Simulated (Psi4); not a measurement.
# CH4N (SMILES [CH2]N) at UB2PLYP/def2-TZVP (density fitting for correlation)

What is the vertical ionisation energy of CH4N at UB2PLYP/def2-TZVP (density fitting for correlation)? 

Program for the calculation: Psi4 1.11.

## (1) Starting point

The species is CH4N (6 atoms), meant as a doublet with charge 0. As SMILES, `[CH2]N`. The shape is that of a PBE0-D4/def2-TZVP optimisation. This is one conformer, not always the lowest.

Bond lengths: C1–N2 1.386 Å, C1–H3 1.082 Å, C1–H4 1.082 Å, N2–H5 1.008 Å, N2–H6 1.008 Å. Angles: C1–N2–H5 115.5°, C1–N2–H6 115.5°, N2–C1–H3 116.9°, N2–C1–H4 116.8°, H5–N2–H6 111.4°, H3–C1–H4 118.6°.

## (2) A single-point energy at UB2PLYP/def2-TZVP (density fitting for correlation)

File job.json:

```json
{
  "schema_name": "qcschema_input",
  "schema_version": 1,
  "molecule": {
    "schema_name": "qcschema_molecule",
    "schema_version": 2,
    "symbols": ["C", "N", "H", "H", "H", "H"],
    "geometry": [-0.60452339, -1.07978951, -0.36925248, 0.6961751, 1.0287669, 0.48017941, -2.42924293, -1.44186103, 0.47734482, 0.52005263, -2.66999404, -0.9894606, 2.26842724, 1.47134076, -0.49964359, -0.37133118, 2.57059445, 0.81333812],
    "molecular_charge": 0,
    "molecular_multiplicity": 2,
    "fix_symmetry": "c1"
  },
  "driver": "energy",
  "model": {
    "method": "b2plyp",
    "basis": "def2-TZVP"
  },
  "keywords": {
    "reference": "uks",
    "puream": true,
    "e_convergence": 1e-09,
    "d_convergence": 1e-08,
    "scf_type": "pk",
    "dft_radial_points": 99,
    "dft_spherical_points": 590,
    "num_frozen_docc": 2,
    "maxiter": 100
  }
}
```

The run is started by

```sh
psi4 --qcschema job.json -n 1 --memory 1600MB
```

stdout:

```text
[...]
  Running in c1 symmetry.
[...]
  Nuclear repulsion =   37.294117782314643
[...]
  Multiplicity = 2
[...]
  Nalpha       = 9
  Nbeta        = 8
[...]
    Number of basis functions: 86
[...]
   @UKS iter   1:   -94.87944749827295   -4.06536e-01   6.65003e-03 ADIIS/DIIS
[...]
   @UKS iter  13:   -95.03345338861101   -1.47793e-12   3.05622e-09 DIIS
[...]
   @S^2 Observed:                7.569691135E-01
[...]
    Orbital Energies [Eh]
    ---------------------
    Alpha Occupied:
       1A    -14.841202     2A    -10.621778     3A     -1.030135
       4A     -0.746736     5A     -0.597050     6A     -0.521051
       7A     -0.448727     8A     -0.423502     9A     -0.208739
    Alpha Virtual:
      10A      0.074558    11A      0.124291    12A      0.130090
      13A      0.187870    14A      0.222155    15A      0.276745
      16A      0.284346    17A      0.329334    18A      0.367206
      19A      0.416860    20A      0.441503    21A      0.479712
      22A      0.536657    23A      0.539324    24A      0.580548
      25A      0.619544    26A      0.627957    27A      0.827346
[...]
  @UKS Final Energy:   -95.03345338861101
   => Energetics <=
    Nuclear Repulsion Energy =             37.2941177823146433
    One-Electron Energy =                -201.3975103116371770
    Two-Electron Energy =                  75.6874296465749268
    DFT Exchange-Correlation Energy =      -6.6174905058633922
    Empirical Dispersion Energy =           0.0000000000000000
    VV10 Nonlocal Energy =                  0.0000000000000000
    Total Energy =                        -95.0334533886110080
[...]
 Multipole Moments:
 ------------------------------------------------------------------------------------
     Multipole            Electronic (a.u.)      Nuclear  (a.u.)        Total (a.u.)
 ------------------------------------------------------------------------------------
 L = 1.  Multiply by 2.5417464519 to convert [e a0] to [Debye]
 Dipole X            :          0.2893321           -0.1709348            0.1183972
 Dipole Y            :          0.5326635           -0.1272378            0.4054257
 Dipole Z            :          0.1359900           -0.2373472           -0.1013572
 Magnitude           :                                                    0.4343514
[...]
```

The result, in JSON:

```text
{
 "driver": "energy",
 "model": {
  "method": "b2plyp",
  "basis": "def2-TZVP"
 },
 "success": true,
 "return_result": -95.15054549171128,
 "properties": {
  "calcinfo_nbasis": 86,
  "calcinfo_nmo": 86,
  "calcinfo_nalpha": 9,
  "calcinfo_nbeta": 8,
  "calcinfo_natom": 6,
  "nuclear_repulsion_energy": 37.29411778231464,
  "return_energy": -95.15054549171128,
  "scf_one_electron_energy": -201.39751031163718,
  "scf_two_electron_energy": 75.68742964657493,
  "scf_xc_energy": -6.617490505863392,
  "scf_dipole_moment": [0.11839722873843911, 0.40542568875089624, -0.10135718301326122],
  "scf_total_energy": -95.03345338861101,
  "scf_iterations": 13
 }
}
```

It took 15 s on 1 thread of Intel Xeon 6975P-C (Granite Rapids), shared host; peak memory 0.73 GiB.

## (3) The singlet cation, same level

File run_ase.py:

```python
import numpy as np
from ase.calculators.psi4 import Psi4
from ase import Atoms

a = Atoms(['C', 'N', 'H', 'H', 'H', 'H'], positions=[
    [-0.319900, -0.571400, -0.195400],
    [0.368400, 0.544400, 0.254100],
    [-1.285500, -0.763000, 0.252600],
    [0.275200, -1.412900, -0.523600],
    [1.200400, 0.778600, -0.264400],
    [-0.196500, 1.360300, 0.430400],
])
calc = Psi4(atoms=a, method='b2plyp', basis='def2-TZVP', memory='1600MB', num_threads=1, charge=1, multiplicity=1, label='ch4n')
calc.psi4.set_options({'puream': True, 'e_convergence': 1e-09, 'd_convergence': 1e-08, 'scf_type': 'pk', 'dft_radial_points': 99, 'dft_spherical_points': 590, 'num_frozen_docc': 2})
a.calc = calc

print(f'energy: {a.get_potential_energy():.6f} eV')
```

The run is started by

```sh
python run_ase.py
```

ch4n.dat:

```text
[...]
  Running in c1 symmetry.
[...]
  Nuclear repulsion =   37.294117751154822
[...]
  Multiplicity = 1
[...]
  Nalpha       = 8
  Nbeta        = 8
[...]
    Number of basis functions: 86
[...]
   @RKS iter   1:   -94.72995019294524   -2.57039e-01   4.02990e-03 ADIIS/DIIS
[...]
   @RKS iter  10:   -94.77903299274759   -1.03455e-11   8.83028e-09 DIIS
[...]
    Orbital Energies [Eh]
    ---------------------
    Doubly Occupied:
       1A    -15.181975     2A    -11.001366     3A     -1.343458
       4A     -1.049672     5A     -0.904867     6A     -0.840858
       7A     -0.761391     8A     -0.691094
[...]
  @RKS Final Energy:   -94.77903299274759
   => Energetics <=
    Nuclear Repulsion Energy =             37.2941177511548219
    One-Electron Energy =                -195.9556598585629672
    Two-Electron Energy =                  70.3315835259449500
    DFT Exchange-Correlation Energy =      -6.4490744112844034
    Empirical Dispersion Energy =           0.0000000000000000
    VV10 Nonlocal Energy =                  0.0000000000000000
    Total Energy =                        -94.7790329927475881
[...]
 Multipole Moments:
 ------------------------------------------------------------------------------------
     Multipole            Electronic (a.u.)      Nuclear  (a.u.)        Total (a.u.)
 ------------------------------------------------------------------------------------
 L = 1.  Multiply by 2.5417464519 to convert [e a0] to [Debye]
 Dipole X            :          0.0188698           -0.1709349           -0.1520651
 Dipole Y            :          0.1405489           -0.1272378            0.0133111
 Dipole Z            :         -0.0795490           -0.2373472           -0.3168963
 Magnitude           :                                                    0.3517445
[...]
```

On the terminal:

```text
energy: -2582.267186 eV
```

It took 8.1 s on 1 thread of Intel Xeon 6975P-C (Granite Rapids), shared host; peak memory 0.75 GiB.

## (4) Results

At UB2PLYP/def2-TZVP (density fitting for correlation), 2 core orbitals frozen:

```
                                                              quantity         value
                                            doublet CH4N: total energy  -95.15055 Eh
doublet CH4N: HOMO energy (SCF part's orbitals) (highest over α and β)      -5.68 eV
 doublet CH4N: LUMO energy (SCF part's orbitals) (lowest over α and β)       1.46 eV
                                                    doublet CH4N: ⟨S²⟩         0.757
                                          singlet cation: total energy  -94.89657 Eh
                     singlet cation: HOMO energy (SCF part's orbitals)     -18.81 eV
                     singlet cation: LUMO energy (SCF part's orbitals)      -8.12 eV
                   singlet cation: HOMO–LUMO gap (SCF part's orbitals)      10.69 eV
                    vertical ionisation energy (to the singlet cation)      6.911 eV
```

Removing an electron at fixed nuclei costs 6.91 eV (159 kcal/mol). 
